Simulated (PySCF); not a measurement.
A small calculation by hand: dipole moment from atomic charges

CH2Cl2, SMILES ClCCl. Atoms are numbered in the order given.

```xyz
5

Cl    -1.4688     0.0000     0.2146
C      0.0000     0.0000    -0.7593
Cl     1.4688     0.0000     0.2146
H      0.0000     0.8970    -1.3708
H      0.0000    -0.8970    -1.3708
```

Geometry optimised at PBE0-D3(BJ)/def2-TZVP.

Charges (e) from PBE/def2-TZVPD (PySCF):

```json
[
 {"atom": "Cl1", "ESP fit": "-0.007", "IAO": "-0.053"},
 {"atom": "C2", "ESP fit": "-0.558", "IAO": "-0.274"},
 {"atom": "Cl3", "ESP fit": "-0.007", "IAO": "-0.053"},
 {"atom": "H4", "ESP fit": "0.286", "IAO": "0.190"},
 {"atom": "H5", "ESP fit": "0.286", "IAO": "0.190"}
]
```

The dipole moment of the full density is 1.57 D.

### Question
What dipole moment does each set of point charges give, and which comes closer to that of the density?

### Answer

μ = Σ q r, and 1 e Å = 4.8032 D.
ESP fit: Σ q r = (0.000, 0.000, -0.363) e Å, |μ| = 1.75 D.
IAO: Σ q r = (0.000, 0.000, -0.336) e Å, |μ| = 1.61 D.
IAO comes closer in size. Point charges leave out the atoms' own dipoles (lone pairs, polarised bonds); a fit to the potential takes them up in its charges, but it matches the potential around the molecule as a whole and not the dipole itself, so it can miss the dipole. Here it overshoots. The IAO charges aren't fitted to the potential or the dipole, so their closer value in this molecule doesn't show that they are better in general.
